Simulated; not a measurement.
Basis-set extrapolation for C$_{4}$H$_{8}$N$_{2}$ (`C=C(C)NC=N`) (PBE0-D4/def2-TZVP geometry, frozen core). Multiplicity 1, RHF reference.

```json
{"": "HF", "def2-TZVPP": "-265.101135", "def2-QZVPP": "-265.113404"}
{"": "MP2 correlation", "def2-TZVPP": "-1.069030", "def2-QZVPP": "-1.139967"}
{"": "CCSD(T) correlation", "def2-TZVPP": "-1.158410", "def2-QZVPP": "not run"}
```

Energies in hartree. Use E(X) = E(∞) + A·exp(−7.88·√X) for Hartree–Fock and E(X) = E(∞) + B·X^(−2.97) for correlation, with X = 3 and 4, and add CCSD(T) minus MP2 of the smaller set to the MP2 limit.

**Question.** What is the CCSD(T) energy at the basis-set limit?

**Answer.** HF limit: -265.113404 + (-0.012269) × 0.13774 = -265.11509. MP2 limit: -1.139967 + (-0.070937) × 0.74074 = -1.19251. Higher-order term: -1.158410 − (-1.069030) = -0.08938. Total: -266.39698 hartree, 360.8 kJ/mol below CCSD(T)/def2-TZVPP.

Wall times of runs on this molecule (14 atoms): PBE0-D4/def2-TZVPP single point, 3.9 s; CCSD(T)/def2-TZVPP single point, 18 min. They ran on 4 threads of Arm Neoverse V1. The hosts were shared with other jobs. The program was a development build.
